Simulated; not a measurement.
The input, for the program:

```yaml
crystal:
  periodic: [false, false, false]
  atoms:
    - {symbol: B, position_ang: [0.000000, -0.139435, 0.779235]}
    - {symbol: C, position_ang: [0.000000, -0.079177, -0.746415]}
    - {symbol: H, position_ang: [0.000000, 1.712968, 2.020808]}
    - {symbol: H, position_ang: [0.000000, 0.726073, -1.484409]}
basis:
  gaussian: {orbitals: cc-pVDZ}
magnetization: {spin_polarized: false, initial_magnetization: 3}
correlation: {active_space: {ras: {orbitals: [3, 3, 30], electrons: 9, max_holes: 2, max_particles: 2}, fixed_orbitals: true}}
accuracy: high
```

```sh
$ dft run in.yaml --threads 1 --pin off --events-out ev --progress --plain --max-ram 2393MiB
```

Output:

```
791 factors; integrals over basis functions are off by at most 3.2e-9 eV
mean field evaluation 1: about -1724.8446 eV, gradient 1.0e1 eV
mean field evaluation 2: about -1724.8459 eV, gradient 1.0e1 eV
mean field evaluation 4: about -1725.8344 eV, gradient 1.9e0 eV
mean field evaluation 8: about -1725.9850 eV, gradient 8.6e-1 eV
mean field evaluation 16: about -1726.1115 eV, gradient 1.0e-4 eV
mean field evaluation 32: about -1725.7901 eV, gradient 3.6e-8 eV
mean field evaluation 64: about -1725.2978 eV, gradient 5.4e-1 eV
mean field -1726.11148447 eV, -63.4334270539 hartree, gradient 2.1e-8 eV, S^2 3.750000; 7 other end points of the search recorded, 0 dependent functions left out
reference -1726.11148447 eV, -63.4334270539 hartree; 8, 5 occupied and 30, 33 virtual orbitals, 791 factors
state -1731.13781003 eV, -63.6181411113 hartree
Total energy: -1731.13781003 eV, -63.6181411113 hartree
```

Natural occupations: 1.9716 1.9644 1.8998 0.9974 0.9948 0.9871 0.0631 0.0317 0.0191 0.0157 0.0072 0.0058 0.0056 0.0055 0.0047 0.0042 0.0040 0.0039 0.0022 0.0020 0.0018 0.0014 0.0011 0.0009.

Ran on 1 thread of Arm Neoverse V2, shared host: 2.6 s wall, 0.16 GiB peak host memory.
